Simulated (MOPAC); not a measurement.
**One shape, several levels: C4H4O (SMILES Cc1cc1=O)**

We compute a comparison of 4 runs (AM1, PM6, PM6-ORG, PM7) of C4H4O. 

Program for the calculation: MOPAC 23.2.5.

8 further runs of the same task are left out: 2 that didn't finish, 6 set aside as unsound or not needed.

## 1. The molecule

C4H4O: 9 atoms, total charge 0, spin state singlet. As SMILES, `Cc1cc1=O`. Geometry: relaxed at GFN2-xTB.

Bond lengths: C1–C2 1.466 Å, C2–C3 1.354 Å, C2–C4 1.434 Å, C3–C4 1.427 Å, C4–O5 1.194 Å, C1–H6 1.090 Å, C1–H7 1.090 Å, C1–H8 1.089 Å, C3–H9 1.067 Å. Some angles: C1–C2–C3 146.3°, C1–C2–C4 152.2°, C3–C2–C4 61.5°, C2–C3–C4 62.0°, C2–C4–C3 56.5°, C2–C4–O5 151.7°, C3–C4–O5 151.9°, C2–C1–H6 109.1°, C2–C1–H7 109.7°, C2–C1–H8 111.6°.

## 2. Energy and forces at AM1 (run 1)

Contents of calc.mop:

```
AM1 DISP GRADIENTS BONDS 1SCF AUX(PRECISION=6) THREADS=1
gradient of C4H4O

C -0.901600 1 -0.576860 1 -0.805770 1
C 0.092550 1 0.057470 1 0.064550 1
C 0.585340 1 0.163920 1 1.321110 1
C 1.189860 1 0.950980 1 0.295710 1
O 1.998230 1 1.742990 1 -0.084870 1
H -1.594570 1 0.183240 1 -1.167570 1
H -0.406720 1 -1.006600 1 -1.676290 1
H -1.459390 1 -1.350230 1 -0.279360 1
H 0.496290 1 -0.164900 1 2.332490 1
```

Run with:

```bash
$ mopac calc.mop
```

calc.out:

```text
MOPAC v23.2.5
AM1 CALCULATION RESULTS
[...]
           Empirical Formula: C4 H4 O  =     9 atoms
      MOLECULAR POINT GROUP   :   C1
[...]
     SCF FIELD WAS ACHIEVED
[...]
                              SUM =         40.85611 KCAL/MOL = FINAL HEAT OF FORMATION
          TOTAL ENERGY            =       -884.43883 EV
          ELECTRONIC ENERGY       =      -2643.75738 EV
          CORE-CORE REPULSION     =       1759.31855 EV
          COSMO AREA              =        108.22 SQUARE ANGSTROMS
          COSMO VOLUME            =         90.57 CUBIC ANGSTROMS
          GRADIENT NORM           =         98.40890          =       32.80297 PER ATOM
          IONIZATION POTENTIAL    =         10.221365 EV
          HOMO LUMO ENERGIES (EV) =        -10.221  0.080
          NO. OF FILLED LEVELS    =         13
          MOLECULAR WEIGHT        =         68.0750         POINT GROUP:  C1
[...]
                             CARTESIAN COORDINATES
   1    C       -0.901600000    -0.576860000    -0.805770000
   2    C        0.092550000     0.057470000     0.064550000
   3    C        0.585340000     0.163920000     1.321110000
   4    C        1.189860000     0.950980000     0.295710000
   5    O        1.998230000     1.742990000    -0.084870000
   6    H       -1.594570000     0.183240000    -1.167570000
   7    H       -0.406720000    -1.006600000    -1.676290000
   8    H       -1.459390000    -1.350230000    -0.279360000
   9    H        0.496290000    -0.164900000     2.332490000
           Empirical Formula: C4 H4 O  =     9 atoms
      MOLECULAR POINT GROUP   :   C1
[...]
 DIPOLE           X         Y         Z       TOTAL
 POINT-CHG.    -2.050    -1.812     0.287     2.751
 HYBRID        -0.415    -0.424     0.301     0.666
 SUM           -2.465    -2.237     0.588     3.380
[...]
 * JOB ENDED NORMALLY *
[...]
```

Run time: 0.04 s. Hardware: 1 thread of Arm Neoverse N1, shared host.

## 3. Energy and gradient at PM6 (run 2)

Contents of calc.mop:

```
PM6 1SCF BONDS GRADIENTS DISP AUX(PRECISION=6) THREADS=1
C4H4O, PM6

C     -0.901600 1    -0.576860 1    -0.805770 1
C      0.092550 1     0.057470 1     0.064550 1
C      0.585340 1     0.163920 1     1.321110 1
C      1.189860 1     0.950980 1     0.295710 1
O      1.998230 1     1.742990 1    -0.084870 1
H     -1.594570 1     0.183240 1    -1.167570 1
H     -0.406720 1    -1.006600 1    -1.676290 1
H     -1.459390 1    -1.350230 1    -0.279360 1
H      0.496290 1    -0.164900 1     2.332490 1
```

Run with:

```bash
$ mopac calc.mop
```

calc.out:

```text
MOPAC v23.2.5
PM6 CALCULATION RESULTS
[...]
           Empirical Formula: C4 H4 O  =     9 atoms
      MOLECULAR POINT GROUP   :   C1
[...]
     SCF FIELD WAS ACHIEVED
[...]
                              SUM =         25.29159 KCAL/MOL = FINAL HEAT OF FORMATION
          TOTAL ENERGY            =       -833.08674 EV
          ELECTRONIC ENERGY       =      -2610.09858 EV
          CORE-CORE REPULSION     =       1777.01184 EV
          COSMO AREA              =        108.22 SQUARE ANGSTROMS
          COSMO VOLUME            =         90.57 CUBIC ANGSTROMS
          GRADIENT NORM           =         76.17769          =       25.39256 PER ATOM
          IONIZATION POTENTIAL    =         10.028191 EV
          HOMO LUMO ENERGIES (EV) =        -10.028 -0.233
          NO. OF FILLED LEVELS    =         13
          MOLECULAR WEIGHT        =         68.0750         POINT GROUP:  C1
[...]
                             CARTESIAN COORDINATES
   1    C       -0.901600000    -0.576860000    -0.805770000
   2    C        0.092550000     0.057470000     0.064550000
   3    C        0.585340000     0.163920000     1.321110000
   4    C        1.189860000     0.950980000     0.295710000
   5    O        1.998230000     1.742990000    -0.084870000
   6    H       -1.594570000     0.183240000    -1.167570000
   7    H       -0.406720000    -1.006600000    -1.676290000
   8    H       -1.459390000    -1.350230000    -0.279360000
   9    H        0.496290000    -0.164900000     2.332490000
           Empirical Formula: C4 H4 O  =     9 atoms
      MOLECULAR POINT GROUP   :   C1
[...]
 DIPOLE           X         Y         Z       TOTAL
 POINT-CHG.    -2.842    -2.423     0.069     3.735
 HYBRID        -0.088    -0.098     0.135     0.189
 SUM           -2.930    -2.521     0.204     3.871
[...]
 * JOB ENDED NORMALLY *
[...]
```

Wall time 0.04 s (1 thread of Arm Neoverse N1, shared host).

Run 3 isn't shown in full; the table further down has it.

## 4. Energy and gradient at PM7 (run 4)

Contents of job.mop:

```
PM7 1SCF DISP GRADIENTS BONDS AUX(PRECISION=9) THREADS=1
C4H4O, PM7

C -0.901600 1 -0.576860 1 -0.805770 1
C 0.092550 1 0.057470 1 0.064550 1
C 0.585340 1 0.163920 1 1.321110 1
C 1.189860 1 0.950980 1 0.295710 1
O 1.998230 1 1.742990 1 -0.084870 1
H -1.594570 1 0.183240 1 -1.167570 1
H -0.406720 1 -1.006600 1 -1.676290 1
H -1.459390 1 -1.350230 1 -0.279360 1
H 0.496290 1 -0.164900 1 2.332490 1
```

Run with:

```bash
$ mopac job.mop
```

job.out:

```text
MOPAC v23.2.5
PM7 CALCULATION RESULTS
[...]
           Empirical Formula: C4 H4 O  =     9 atoms
      MOLECULAR POINT GROUP   :   C1
[...]
     SCF FIELD WAS ACHIEVED
[...]
                              SUM =         29.25448 KCAL/MOL = FINAL HEAT OF FORMATION
          TOTAL ENERGY            =       -837.95286 EV
          ELECTRONIC ENERGY       =      -2609.12971 EV
          CORE-CORE REPULSION     =       1771.17686 EV
          COSMO AREA              =        108.22 SQUARE ANGSTROMS
          COSMO VOLUME            =         90.57 CUBIC ANGSTROMS
          GRADIENT NORM           =         59.95292          =       19.98431 PER ATOM
          IONIZATION POTENTIAL    =          9.971047 EV
          HOMO LUMO ENERGIES (EV) =         -9.971 -0.286
          NO. OF FILLED LEVELS    =         13
          MOLECULAR WEIGHT        =         68.0750         POINT GROUP:  C1
[...]
                             CARTESIAN COORDINATES
   1    C       -0.901600000    -0.576860000    -0.805770000
   2    C        0.092550000     0.057470000     0.064550000
   3    C        0.585340000     0.163920000     1.321110000
   4    C        1.189860000     0.950980000     0.295710000
   5    O        1.998230000     1.742990000    -0.084870000
   6    H       -1.594570000     0.183240000    -1.167570000
   7    H       -0.406720000    -1.006600000    -1.676290000
   8    H       -1.459390000    -1.350230000    -0.279360000
   9    H        0.496290000    -0.164900000     2.332490000
           Empirical Formula: C4 H4 O  =     9 atoms
      MOLECULAR POINT GROUP   :   C1
[...]
 DIPOLE           X         Y         Z       TOTAL
 POINT-CHG.    -2.747    -2.366     0.174     3.630
 HYBRID        -0.046    -0.048     0.081     0.105
 SUM           -2.793    -2.415     0.256     3.701
[...]
 * JOB ENDED NORMALLY *
[...]
```

Run time: 0.04 s. Hardware: 1 thread of Arm Neoverse N1, shared host.

## 5. All runs side by side

| run | level | heat of formation (kcal/mol) | dipole moment (D) | HOMO energy (eV) | LUMO energy (eV) | wall time |
| --- | --- | --- | --- | --- | --- | --- |
| 1 | AM1 | 40.86 | 3.38 | -10.22 | 0.08 | 0.04 s |
| 2 | PM6 | 25.29 | 3.87 | -10.03 | -0.23 | 0.04 s |
| 3 | PM6-ORG | 21.32 | 3.97 | -10.18 | 0.21 | 0.04 s |
| 4 | PM7 | 29.25 | 3.70 | -9.97 | -0.29 | 0.04 s |

## 6. What came out

| quantity | value |
| --- | --- |
| run 4: total energy | -30.79420 Eh |
| run 4: dipole moment | 3.70 D |
| run 4: HOMO energy | -9.97 eV |
| run 4: LUMO energy | -0.29 eV |
| run 4: HOMO–LUMO gap | 9.69 eV |
| run 4: dispersion energy | -1.47 kJ/mol |
| run 4: heat of formation at this unrelaxed shape | 29.3 kcal/mol |
| run 4: largest force on an atom | 1.513 eV/Å |

**Reading.** The dipole moment (its size) runs from 3.38 D (AM1) to 3.97 D (PM6-ORG). The HOMO–LUMO gap runs from 9.69 eV (PM7) to 10.39 eV (PM6-ORG). Force-field and semi-empirical energies have zeros of their own, so their totals don't compare. All runs together took 0.16 s, the longest 0.04 s.
